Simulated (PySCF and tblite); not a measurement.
The numbers below are computed, except where a source is named.
C3H6O2, numbered as in [CH3:1][CH2:2][C:3](=[O:4])[OH:5]. Geometries GFN2-xTB; weights from B3LYP-D3(BJ)/def2-SVP (IEF-PCM, chloroform) energies and GFN2-xTB thermal corrections, with symmetry numbers and mirror pairs. Conformers within 3 kcal/mol (GFN2-xTB free energy) were kept, 10 at most. GIAO shieldings: B97-2/pcSseg-1 (IEF-PCM, chloroform). Shifts are against TMS (¹H), TMS (¹³C) at the same level. Codes: tblite and PySCF.

Torsions listed: C1–C2–C3–O5, O4–C3–O5–H5. Of a mirror pair one member is shown.

| conformer | shape | point group | mirror pair | ΔE(DFT) | Δ(G−E) at 400 K | δ C1 (ppm) |
| --- | --- | --- | --- | --- | --- | --- |
| 1 | 180°, 0° | Cs | no | 0.00 | 0.00 | 11.4 |
| 2 | 79°, 1° | C1 | yes | 1.31 | 0.38 | 15.6 |

Energies in kcal/mol; the thermal term leaves out symmetry numbers and mirror images.

**Question.** Work out the weights at 400 K and the ¹³C shift of C1 under fast exchange.

**Answer.** RT = 0.795 kcal/mol. Each conformer gets RT ln(σ/g), with σ the rotational symmetry number and g = 2 for a mirror pair: 1: σ = 1, g = 1, G = 0.00 + 0.00 + 0.00 = 0.00, 0.00 above the lowest, exp(−ΔG/RT) = 1.000; 2: σ = 1, g = 2, G = 1.31 + 0.38 − 0.55 = 1.14, 1.14 above the lowest, exp(−ΔG/RT) = 0.238. The sum is 1.238, so the weights are 80.8, 19.2 %. The averaged shift is 12.2 ppm. At 298.15 K it is 11.9 ppm. At 298.15 K the leading conformer alone gives 11.4 ppm and bare DFT energies give 11.8 ppm.


Conformer gaps in def2-SVP on xTB geometries can be 2 kcal/mol too large for S=O, P=O and other polar bonds.

Time and hardware: the calculation behind this (11 atoms in its input) took 45 s (wall time) on one thread of Intel Xeon 6975P-C. The host was shared with other jobs.
